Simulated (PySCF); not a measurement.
# methylenecyclopentane (C6H10): runs on many settings

Aim: see how methylenecyclopentane (C6H10) (`C=C1CCCC1`) answers to the choice of functional, basis, grid and SCF options, and what happens with inputs that are wrong on purpose.

Programs: PySCF 2.14.0, with density-fitted response routines of our own. Each step states its level of theory. These are calculated values for one molecule, in the gas phase or a continuum, unless marked as measured. Atoms are numbered from 0 throughout.

### Step 1. Starting geometry

16 atoms, charge 0, multiplicity 1; geometry from: GFN2-xTB.

Bonds of the start (Å): C0–C1 1.32, C1–C2 1.51, C2–C3 1.53, C3–C4 1.53, C4–C5 1.53, C5–C1 1.51, C0–H6 1.08, C0–H7 1.08, C2–H8 1.09, C2–H9 1.09, C3–H10 1.09, C3–H11 1.09, C4–H12 1.09, C4–H13 1.09, C5–H14 1.09, C5–H15 1.09.

### Step 2. Excited states and response: wB97X/def2-SVPD in chloroform

Job settings and geometry (Å):

```
{"job": {"kind": "uv", "xc": "wB97X", "basis": "def2-SVPD", "solvent": "chloroform", "nstates": 1, "ntriplets": 5, "tda": false}, "charge": 0, "multiplicity": 1}
C      2.244089    -0.199004    -0.069617
C      0.929314    -0.081705    -0.029004
C     -0.009550    -1.003714     0.704258
C     -1.352031    -0.271036     0.696280
C     -1.322661     0.508826    -0.617246
C      0.124490     0.995313    -0.708176
H      2.758935    -0.988629     0.451282
H      2.858210     0.489708    -0.624989
H      0.343099    -1.233153     1.709775
H     -0.089885    -1.946509     0.156125
H     -1.400640     0.424027     1.536632
H     -2.201539    -0.949689     0.761808
H     -1.542000    -0.161750    -1.450299
H     -2.042513     1.326203    -0.635276
H      0.451873     1.166395    -1.733586
H      0.243210     1.933662    -0.159379
```

Method: TDDFT wB97X/def2-SVPD, vertical, IEF-PCM chloroform (non-equilibrium linear response), core orbitals frozen in the response.

The run is started by

```
$ OMP_NUM_THREADS=1 python probes_run.py task.json out
```

The driver reads the jobs from task.json and runs them one after another.

The program printed:

```text
coarse grid: 12720 points
cycle   1  E = -234.3634539296  dE =  1.045e+00  |g| = 2.362e-01  |ddm| = 6.296e+00
cycle   2  E = -234.3798111765  dE = -1.636e-02  |g| = 1.098e-01  |ddm| = 9.240e-01
cycle   3  E = -234.3826692165  dE = -2.858e-03  |g| = 3.689e-02  |ddm| = 2.654e-01
cycle   4  E = -234.3830425580  dE = -3.733e-04  |g| = 1.188e-02  |ddm| = 1.277e-01
cycle   5  E = -234.3830785202  dE = -3.596e-05  |g| = 1.826e-03  |ddm| = 3.364e-02
cycle   6  E = -234.3830802157  dE = -1.696e-06  |g| = 4.919e-04  |ddm| = 1.443e-02
final grid: 120968 points
cycle   7  E = -234.4242112023  dE = -8.150e-05  |g| = 2.476e-03  |ddm| = 1.765e-01
cycle   8  E = -234.4242129523  dE = -1.750e-06  |g| = 6.879e-04  |ddm| = 2.019e-02
cycle   9  E = -234.4242130807  dE = -1.284e-07  |g| = 3.969e-04  |ddm| = 3.863e-03
cycle  10  E = -234.4242131226  dE = -4.194e-08  |g| = 5.173e-05  |ddm| = 1.243e-03
cycle  11  E = -234.4242131245  dE = -1.847e-09  |g| = 2.611e-05  |ddm| = 4.143e-04
cycle  12  E = -234.4242131248  dE = -3.131e-10  |g| = 1.019e-05  |ddm| = 1.711e-04
converged SCF energy = -234.4242131248

Static polarisability (au): isotropic 85.560, principal 70.341 82.546 103.791

Singlet excitations
state   eV       nm        f      main configurations
  1   6.7153    184.6   0.41660   H->L 0.97

Triplet excitations (Tamm-Dancoff, eV): 4.3267 7.3309 7.4656 8.2115 8.5321
```

Wall time 26 s (1 thread of Arm Neoverse V1, shared host); peak memory 0.93 GiB.

Frontier orbitals and where they lie:

```
orbital      eV                       atoms
 HOMO−3  -11.90   C4 29 %, C3 29 %, C5 10 %
 HOMO−2  -11.54  C3 20 %, C4 20 %, H10 12 %
 HOMO−1  -11.37   C1 18 %, C2 15 %, C5 15 %
   HOMO   -9.28    C0 38 %, C1 30 %, C2 7 %
   LUMO    2.46    C1 29 %, C0 22 %, H6 7 %
 LUMO+1    2.72   C0 16 %, C2 10 %, C5 10 %
 LUMO+2    3.24   C0 21 %, C3 10 %, C4 10 %
```

With each of the 1 states as a Gaussian band of 0.4 eV half-width at 1/e, the curve within the window shown has maxima at 185 nm (ε 17,000) L/(mol cm). Beyond the last state computed it falls off for lack of states. The curve at chosen wavelengths:

```csv
nm,ε (L/mol/cm)
177,9611
178,11036
179,12414
180,13685
181,14798
182,15703
183,16364
184,16756
185,16867
186,16701
187,16275
188,15617
189,14763
191,12638
192,11455
193,10248
194,9052
195,7898
196,6809
197,5803
198,4892
199,4079
200,3366
201,2749
202,2224
203,1782
```

Further results of this job:

```csv
property,computed
dipole moment (D),0.85
polarisability (Å³),12.68
HOMO–LUMO gap (eV),11.74
−ε(HOMO) (eV),9.28
```

### Step 3. Nuclear shieldings: LDA/def2-SVPD

The job, as its differences from that of step 2:

```diff
@@ -1,2 +1,2 @@
-{"job": {"kind": "uv", "xc": "wB97X", "basis": "def2-SVPD", "solvent": "chloroform", "nstates": 1, "ntriplets": 5, "tda": false}, "charge": 0, "multiplicity": 1}
+{"job": {"kind": "nmr", "xc": "LDA", "basis": "def2-SVPD", "pop": true, "scf": {"aux": "def2-universal-jkfit", "level_shift": 0.3}}, "charge": 0, "multiplicity": 1}
 C      2.244089    -0.199004    -0.069617
```

With the program's defaults for keys left out, this is: GIAO LDA/def2-SVPD NMR shielding, non-relativistic, gas phase.

The program printed:

```text
final grid: 120968 points
cycle   1  E = -232.2475901545  dE =  3.617e-01  |g| = 3.095e-01  |ddm| = 7.117e+00
cycle   2  E = -232.2683549068  dE = -2.076e-02  |g| = 2.089e-01  |ddm| = 1.133e+00
cycle   3  E = -232.2787513326  dE = -1.040e-02  |g| = 4.778e-02  |ddm| = 5.069e-01
cycle   4  E = -232.2794131984  dE = -6.619e-04  |g| = 1.368e-02  |ddm| = 1.859e-01
cycle   5  E = -232.2794706659  dE = -5.747e-05  |g| = 3.078e-03  |ddm| = 4.919e-02
cycle   6  E = -232.2794742719  dE = -3.606e-06  |g| = 1.230e-03  |ddm| = 1.906e-02
cycle   7  E = -232.2794748529  dE = -5.810e-07  |g| = 5.230e-04  |ddm| = 7.019e-03
cycle   8  E = -232.2794749629  dE = -1.100e-07  |g| = 1.492e-04  |ddm| = 3.183e-03
cycle   9  E = -232.2794749788  dE = -1.594e-08  |g| = 5.936e-05  |ddm| = 1.345e-03
cycle  10  E = -232.2794749821  dE = -3.247e-09  |g| = 2.656e-05  |ddm| = 5.551e-04
cycle  11  E = -232.2794749828  dE = -7.359e-10  |g| = 1.341e-05  |ddm| = 2.417e-04
level shift removed, Fock matrix diagonalised once more
converged SCF energy = -232.2794749828

GIAO shielding tensors (ppm)
atom      isotropic    diamagn.    paramagn.     s11        s22        s33       span
  0 C       87.944     321.487    -233.543     -8.319    102.201    169.950    178.269
  1 C       34.643     236.069    -201.425    -65.064     37.952    131.041    196.106
  2 C      155.177     268.119    -112.942    130.614    160.374    174.543     43.929
  3 C      162.568     250.475     -87.907    138.262    171.394    178.049     39.787
  4 C      162.563     250.460     -87.897    138.269    171.388    178.033     39.764
  5 C      155.151     268.104    -112.952    130.611    160.373    174.470     43.859
  6 H       26.091      38.838     -12.747     23.181     24.847     30.246      7.065
  7 H       26.090      38.841     -12.751     23.180     24.849     30.241      7.060
  8 H       28.655      28.938      -0.283     24.583     27.705     33.677      9.093
  9 H       28.758      29.642      -0.884     24.123     27.959     34.192     10.069
 10 H       29.572      30.607      -1.034     24.815     28.138     35.764     10.949
 11 H       29.350      29.378      -0.028     25.010     27.100     35.938     10.929
 12 H       29.572      30.633      -1.061     24.819     28.134     35.764     10.945
 13 H       29.349      29.369      -0.020     25.012     27.097     35.939     10.927
 14 H       28.657      28.949      -0.292     24.588     27.706     33.677      9.089
 15 H       28.758      29.647      -0.889     24.125     27.954     34.195     10.070
```

Wall time 24 s (1 thread of Arm Neoverse V1, shared host); peak memory 0.7 GiB.

The references, computed at this level on geometries of the same kind, shield at (ppm): 1H TMS 31.39, 13C TMS 191.5. Their shielding less the atom's gives the shift. The references are single molecules in the gas phase. Atoms listed in one row are averaged.

| atoms | environment | σ (ppm) | δ (ppm) |
| --- | --- | --- | --- |
| C1 | fully substituted alkene carbon | 34.6 | 156.8 |
| C0 | terminal =CH2 carbon | 87.9 | 103.5 |
| C2, C5 | allylic sp3 CH2 | 155.2 | 36.3 |
| C3, C4 | sp3 CH2 in a ring | 162.6 | 28.9 |
| H6, H7 | hydrogen on a terminal =CH2 carbon | 26.09 | 5.30 |
| H8, H9, H14, H15 | hydrogen on an allylic sp3 CH2 | 28.71 | 2.68 |
| H10, H11, H12, H13 | hydrogen on an sp3 CH2 in a ring | 29.46 | 1.93 |

Charges from the same density, by scheme (e):

```csv
atoms,IAO,Hirshfeld,ESP fit
C0,-0.38,-0.13,-0.72
C1,0.03,0.02,0.33
"C2, C5",-0.30,-0.07,-0.19
"C3, C4",-0.28,-0.07,-0.07
```

Mulliken charges and Mayer bond orders break down with diffuse functions, so they are left out here.

With diffuse functions Mulliken charges and Mayer bond orders lose their meaning; the other schemes are steadier.

Ring of atoms C1, C2, C3, C4, C5: NICS(0) -1.4, NICS(1) -2.5, NICS(1)zz -2.6 ppm (means of both faces). The ring holds saturated atoms, so no π current runs round it: these values come from its σ bonds, any local π bonds and neighbouring rings, and say nothing of aromaticity.

### Step 4. NMR shieldings: KT3/pcSseg-1

The job, as its differences from that of step 3:

```diff
@@ -1,2 +1,2 @@
-{"job": {"kind": "nmr", "xc": "LDA", "basis": "def2-SVPD", "pop": true, "scf": {"aux": "def2-universal-jkfit", "level_shift": 0.3}}, "charge": 0, "multiplicity": 1}
+{"job": {"kind": "nmr", "xc": "KT3", "basis": "pcSseg-1", "pop": true, "grid": 0, "scf": {"diis": false, "max_cycle": 59}}, "charge": 0, "multiplicity": 1}
 C      2.244089    -0.199004    -0.069617
```

Method: GIAO KT3/pcSseg-1 NMR shielding, non-relativistic, gas phase.

The program printed:

```text
final grid: 12720 points
cycle   1  E = -238.3874119121  dE =  5.064e-01  |g| = 5.411e-01  |ddm| = 3.594e+00
cycle   2  E = -238.3008491345  dE =  8.656e-02  |g| = 7.825e-01  |ddm| = 1.444e+00
cycle   3  E = -238.1285990875  dE =  1.723e-01  |g| = 1.137e+00  |ddm| = 1.957e+00
cycle   4  E = -237.5258773017  dE =  6.027e-01  |g| = 1.848e+00  |ddm| = 3.353e+00
cycle   5  E = -236.3298725465  dE =  1.196e+00  |g| = 2.860e+00  |ddm| = 4.584e+00
cycle   6  E = -221.6317956784  dE =  1.470e+01  |g| = 6.345e+00  |ddm| = 3.815e+01
cycle   7  E = -206.9502242837  dE =  1.468e+01  |g| = 9.378e+00  |ddm| = 3.848e+01
cycle   8  E = -127.1789926434  dE =  7.977e+01  |g| = 1.289e+01  |ddm| = 1.831e+02
cycle   9  E = -117.5012951613  dE =  9.678e+00  |g| = 1.586e+01  |ddm| = 1.840e+02
cycle  10  E = 8.2162614641  dE =  1.257e+02  |g| = 2.185e+01  |ddm| = 3.397e+01
[... 39 cycles left out ...]
cycle  50  E = 47.3465873288  dE =  3.718e+01  |g| = 2.280e+01  |ddm| = 2.693e+01
cycle  51  E = 10.1659316814  dE = -3.718e+01  |g| = 2.159e+01  |ddm| = 2.693e+01
cycle  52  E = 47.3465873288  dE =  3.718e+01  |g| = 2.280e+01  |ddm| = 2.693e+01
cycle  53  E = 10.1659316814  dE = -3.718e+01  |g| = 2.159e+01  |ddm| = 2.693e+01
cycle  54  E = 47.3465873288  dE =  3.718e+01  |g| = 2.280e+01  |ddm| = 2.693e+01
cycle  55  E = 10.1659316814  dE = -3.718e+01  |g| = 2.159e+01  |ddm| = 2.693e+01
cycle  56  E = 47.3465873288  dE =  3.718e+01  |g| = 2.280e+01  |ddm| = 2.693e+01
cycle  57  E = 10.1659316814  dE = -3.718e+01  |g| = 2.159e+01  |ddm| = 2.693e+01
cycle  58  E = 47.3465873288  dE =  3.718e+01  |g| = 2.280e+01  |ddm| = 2.693e+01
cycle  59  E = 10.1659316814  dE = -3.718e+01  |g| = 2.159e+01  |ddm| = 2.693e+01
SCF not converged, last energy = 10.1659316814
```

It took 47 s on 1 thread of Arm Neoverse V1, shared host.

Why it failed: The SCF swings between two densities 37.18 Eh apart: plain iteration without DIIS overshoots. The remedy is to turn DIIS on. Numbers printed on the way are no properties of the molecule.

### Step 5. Shielding tensors: PW91/def2-SVP

The job, as its differences from that of step 4:

```diff
@@ -1,2 +1,2 @@
-{"job": {"kind": "nmr", "xc": "KT3", "basis": "pcSseg-1", "pop": true, "grid": 0, "scf": {"diis": false, "max_cycle": 59}}, "charge": 0, "multiplicity": 1}
+{"job": {"kind": "nmr", "xc": "PW91", "basis": "def2-SVP", "pop": true, "scf": {"damp": 0.1}}, "charge": 0, "multiplicity": 1}
 C      2.244089    -0.199004    -0.069617
```

Level: GIAO PW91/def2-SVP NMR shielding, non-relativistic, gas phase.

The program printed:

```text
damping 0.10 in the first 6 cycles
final grid: 120968 points
cycle   1  E = -234.2592686978  dE =  4.544e-01  |g| = 5.542e-01  |ddm| = 4.181e+00
cycle   2  E = -234.2217584055  dE =  3.751e-02  |g| = 6.819e-01  |ddm| = 1.662e+00
cycle   3  E = -234.1533350687  dE =  6.842e-02  |g| = 8.579e-01  |ddm| = 1.910e+00
cycle   4  E = -234.0092729866  dE =  1.441e-01  |g| = 1.115e+00  |ddm| = 2.565e+00
cycle   5  E = -233.8054947523  dE =  2.038e-01  |g| = 1.432e+00  |ddm| = 3.124e+00
cycle   6  E = -232.5772768589  dE =  1.228e+00  |g| = 2.512e+00  |ddm| = 6.317e+00
cycle   7  E = -229.4416428219  dE =  3.136e+00  |g| = 4.320e+00  |ddm| = 8.513e+00
cycle   8  E = -234.1321803857  dE = -4.691e+00  |g| = 8.912e-01  |ddm| = 5.635e+00
cycle   9  E = -234.1621893842  dE = -3.001e-02  |g| = 8.076e-01  |ddm| = 1.635e+00
cycle  10  E = -234.3513780318  dE = -1.892e-01  |g| = 8.973e-02  |ddm| = 9.112e-01
cycle  11  E = -234.3528572421  dE = -1.479e-03  |g| = 4.942e-02  |ddm| = 1.666e-01
cycle  12  E = -234.3535174335  dE = -6.602e-04  |g| = 4.442e-03  |ddm| = 7.010e-02
cycle  13  E = -234.3535227289  dE = -5.295e-06  |g| = 1.215e-03  |ddm| = 6.479e-03
cycle  14  E = -234.3535230108  dE = -2.819e-07  |g| = 5.640e-04  |ddm| = 1.683e-03
cycle  15  E = -234.3535230878  dE = -7.700e-08  |g| = 8.467e-05  |ddm| = 6.745e-04
cycle  16  E = -234.3535230897  dE = -1.847e-09  |g| = 1.267e-05  |ddm| = 1.554e-04
cycle  17  E = -234.3535230897  dE = -5.195e-11  |g| = 1.550e-06  |ddm| = 2.579e-05
converged SCF energy = -234.3535230897

GIAO shielding tensors (ppm)
atom      isotropic    diamagn.    paramagn.     s11        s22        s33       span
  0 C       88.186     252.280    -164.094     -7.426    104.294    167.689    175.115
  1 C       42.039     252.283    -210.244    -54.829     46.854    134.093    188.922
  2 C      155.856     250.740     -94.884    132.513    161.205    173.851     41.337
  3 C      161.507     248.938     -87.430    138.665    169.610    176.247     37.582
  4 C      161.503     248.943     -87.441    138.672    169.601    176.236     37.564
  5 C      155.838     250.727     -94.888    132.513    161.218    173.784     41.271
  6 H       26.650      31.898      -5.248     23.687     25.260     31.003      7.316
  7 H       26.648      31.895      -5.247     23.686     25.263     30.996      7.311
  8 H       29.252      30.751      -1.499     25.268     28.233     34.255      8.987
  9 H       29.288      31.006      -1.718     24.912     28.321     34.630      9.718
 10 H       30.191      31.419      -1.228     25.895     28.596     36.082     10.187
 11 H       29.966      29.182       0.784     25.857     27.711     36.330     10.472
 12 H       30.191      31.417      -1.226     25.899     28.592     36.081     10.182
 13 H       29.966      29.179       0.786     25.859     27.707     36.330     10.471
 14 H       29.254      30.748      -1.494     25.272     28.235     34.255      8.983
 15 H       29.288      31.000      -1.712     24.915     28.316     34.632      9.718
```

It took 24 s on 1 thread of Arm Neoverse V1, shared host; peak memory 0.7 GiB.

This run: δ C1 149.3, C0 103.1, C2 35.5, C3 29.8, H6 5.04, H8 2.42 ppm (means over like atoms).

[end of part 1 of 2]
